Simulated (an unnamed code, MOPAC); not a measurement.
Species: C$_{4}$H$_{5}$, net charge 0, doublet state. SMILES: C([C]=C)=C

Atoms: C1, C2, C3, C4, H5, H6, H7, H8, H9. Bonds: C1-C2, C1-H5, C1-H6, C2-C3, C3-C4, C3-H7, C4-H8, C4-H9.

Bond lengths (Å) and angles (degrees) optimised at AM1 with MOPAC; PM3 with MOPAC; MNDO with MOPAC; HF/3-21G with the unnamed code; B3LYP/LANL2DZ with the unnamed code; B3LYP/6-31G* with the unnamed code, each started from the B3LYP-D3(BJ)/def2-TZVP structure (unnamed code) of the last column. A row stands for all coordinates that are equal there; 11 of 15 kinds are shown. 6-31G* holds six Cartesian d functions. No wavenumbers were computed at MNDO, B3LYP/LANL2DZ, so these may be saddle points.

```
coordinate             AM1             PM3            MNDO  HF/3-21G  B3LYP/LANL2DZ  B3LYP/6-31G*  B3LYP-D3(BJ)/def2-TZVP
----------  --------------  --------------  --------------  --------  -------------  ------------  ----------------------
C1-C2                1.296           1.297           1.311     1.308          1.320         1.303                   1.296
C1-H5       1.101 to 1.108  1.088 to 1.098  1.090 to 1.098     1.077          1.092         1.092                   1.088
C2-C3                1.348           1.353           1.358     1.357          1.367         1.353                   1.346
C3-C4                1.386           1.384           1.402     1.397          1.410         1.396                   1.389
C4-H8                1.094           1.084           1.085     1.072          1.086         1.085                   1.081
C4-H9                1.094           1.084           1.086     1.072          1.086         1.084                   1.080
C1-C2-C3             179.0           179.7           178.9     179.8          179.6         179.7                   179.9
C2-C3-C4             124.3           122.6           125.4     124.4          125.7         125.6                   125.5
C2-C1-H5             122.3           122.4           122.7     121.7          122.0         122.1                   121.9
C2-C3-H7             117.1           117.3           116.9     117.2          116.6         116.5                   116.4
C4-C3-H7             118.6           120.2           117.7     118.4          117.7         117.8                   118.1
```

A range marks coordinates that this level makes unequal.

Mean signed difference of all 8 bond lengths from B3LYP-D3(BJ)/def2-TZVP: AM1 0.009 Å, PM3 0.002 Å, MNDO 0.008 Å, HF/3-21G -0.002 Å, B3LYP/LANL2DZ 0.011 Å, B3LYP/6-31G* 0.005 Å.
